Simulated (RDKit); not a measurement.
# C2H8Al− (SMILES [CH3][AlH2-][CH3]): UFF

Aim: a geometry optimisation of C2H8Al−. 

The results are computed with RDKit 2026.09.1.

2 further runs of the same task are left out: 2 set aside as unsound or not needed.

## Step 1: Starting point

C2H8Al−: 11 atoms, total charge -1, spin state singlet. As SMILES, `[CH3][AlH2-][CH3]`. Geometry: a GFN2-xTB relaxation, a rough one for these elements and not checked as a minimum. The run starts from this shape.

Bond lengths: C1–Al2 2.047 Å, Al2–C3 2.047 Å, C1–H4 1.100 Å, C1–H5 1.100 Å, C1–H6 1.100 Å, Al2–H7 1.621 Å, Al2–H8 1.621 Å, C3–H9 1.100 Å, C3–H10 1.100 Å, C3–H11 1.100 Å. Some angles: C1–Al2–C3 111.1°, C1–Al2–H7 109.1°, C1–Al2–H8 109.1°, C3–Al2–H7 109.1°, C3–Al2–H8 109.2°, Al2–C1–H4 111.5°, Al2–C1–H5 114.4°, Al2–C1–H6 114.4°, Al2–C3–H9 114.2°, Al2–C3–H10 114.4°.

## Step 2: A structure relaxation at UFF

mol.sdf reads:

```

     RDKit          3D

 11 10  0  0  0  0  0  0  0  0999 V2000
   -1.3180    1.0265   -0.4305 C   0  0  0  0  0  0  0  0  0  0  0  0
   -0.2249   -0.7007   -0.3152 Al  0  0  0  0  0  4  0  0  0  0  0  0
    1.5191   -0.4003    0.7145 C   0  0  0  0  0  0  0  0  0  0  0  0
   -2.2543    0.8747   -0.9874 H   0  0  0  0  0  0  0  0  0  0  0  0
   -0.8079    1.8529   -0.9465 H   0  0  0  0  0  0  0  0  0  0  0  0
   -1.6256    1.4361    0.5424 H   0  0  0  0  0  0  0  0  0  0  0  0
    0.1259   -1.2063   -1.8149 H   0  0  0  0  0  0  0  0  0  0  0  0
   -1.1016   -1.8350    0.4410 H   0  0  0  0  0  0  0  0  0  0  0  0
    2.1921    0.3397    0.2569 H   0  0  0  0  0  0  0  0  0  0  0  0
    1.3817   -0.0648    1.7528 H   0  0  0  0  0  0  0  0  0  0  0  0
    2.1135   -1.3227    0.7870 H   0  0  0  0  0  0  0  0  0  0  0  0
  2  1  1  0
  3  2  1  0
  4  1  1  0
  5  1  1  0
  6  1  1  0
  7  2  1  0
  8  2  1  0
  9  3  1  0
 10  3  1  0
 11  3  1  0
M  CHG  1   2  -1
M  END
$$$$
```

ff.py reads:

```python
# UFF minimise with RDKit
import json
import numpy as np
from rdkit import Chem
from rdkit.Chem import AllChem

mol = Chem.MolFromMolFile("mol.sdf", removeHs=False)
symbols = [a.GetSymbol() for a in mol.GetAtoms()]
start = mol.GetConformer().GetPositions().copy()

ff = AllChem.UFFGetMoleculeForceField(mol)
e0 = ff.CalcEnergy()
print(f"start   E = {e0:.5f} kcal/mol")
path, flag, n = [], 1, 0
while flag and n < 2000:
    flag = ff.Minimize(maxIts=20, forceTol=0.0001)
    n += 20
    path.append((n, ff.CalcEnergy(), mol.GetConformer().GetPositions().tolist()))
    print(f"{n:5d}   E = {path[-1][1]:.5f} kcal/mol")
print("converged" if flag == 0 else "iteration limit reached")
final = mol.GetConformer().GetPositions()
for a, p in zip(symbols, final):
    print(f"{a:<2} {p[0]:11.5f} {p[1]:11.5f} {p[2]:11.5f}")
print(f"energy gained {e0 - path[-1][1]:.4f} kcal/mol")
json.dump(dict(symbols=symbols, start=start.tolist(), start_energy=e0, energy=path[-1][1], final=final.tolist(), path=path, success=flag == 0), open("results.json", "w"))
```

Run with:

```
python ff.py
```

Log:

```text
[19:51:06] UFFTYPER: Unrecognized charge state for atom: 1
start   E = 2.78491 kcal/mol
   20   E = -0.77905 kcal/mol
   40   E = -0.79005 kcal/mol
   60   E = -0.79006 kcal/mol
   80   E = -0.79006 kcal/mol
converged
C     -1.26157     1.00467    -0.40642
Al    -0.22088    -0.68918    -0.31113
C      1.46608    -0.36652     0.69452
H     -2.20025     0.83037    -0.97120
H     -0.65746     1.77979    -0.92105
H     -1.50455     1.34605     0.62072
H      0.12683    -1.18387    -1.78872
H     -1.08386    -1.80227     0.44065
H      2.06573     0.40547     0.17007
H      1.22324    -0.01461     1.71812
H      2.04669    -1.30980     0.75453
energy gained 3.5750 kcal/mol
```

It took 0.2 s on 1 thread of Arm Neoverse V1, shared host.

Steps, from the record of the run:

```tsv
step	energy from the first frame kept (eV)
20	0.0000
40	-0.0005
60	-0.0005
80	-0.0005
```

After the run. Bond lengths: C1–Al2 1.990 Å, Al2–C3 1.990 Å, C1–H4 1.109 Å, C1–H5 1.109 Å, C1–H6 1.109 Å, Al2–H7 1.597 Å, Al2–H8 1.597 Å, C3–H9 1.109 Å, C3–H10 1.109 Å, C3–H11 1.109 Å. Some angles: C1–Al2–C3 109.2°, C1–Al2–H7 109.5°, C1–Al2–H8 109.5°, C3–Al2–H7 109.5°, C3–Al2–H8 109.5°, Al2–C1–H4 109.5°, Al2–C1–H5 109.4°, Al2–C1–H6 109.4°, Al2–C3–H9 109.4°, Al2–C3–H10 109.4°.

## Step 3: Outcome

At UFF:

| quantity | value |
| --- | --- |
| steric energy (arbitrary zero) | -0.00126 Eh |

At the final geometry: Bond lengths: C1–Al2 1.990 Å, Al2–C3 1.990 Å, C1–H4 1.109 Å, C1–H5 1.109 Å, C1–H6 1.109 Å, Al2–H7 1.597 Å, Al2–H8 1.597 Å, C3–H9 1.109 Å, C3–H10 1.109 Å, C3–H11 1.109 Å. Some angles: C1–Al2–C3 109.2°, C1–Al2–H7 109.5°, C1–Al2–H8 109.5°, C3–Al2–H7 109.5°, C3–Al2–H8 109.5°, Al2–C1–H4 109.5°, Al2–C1–H5 109.4°, Al2–C1–H6 109.4°, Al2–C3–H9 109.4°, Al2–C3–H10 109.4°. The optimisation took 80 steps and changed the energy by -0.155 eV.
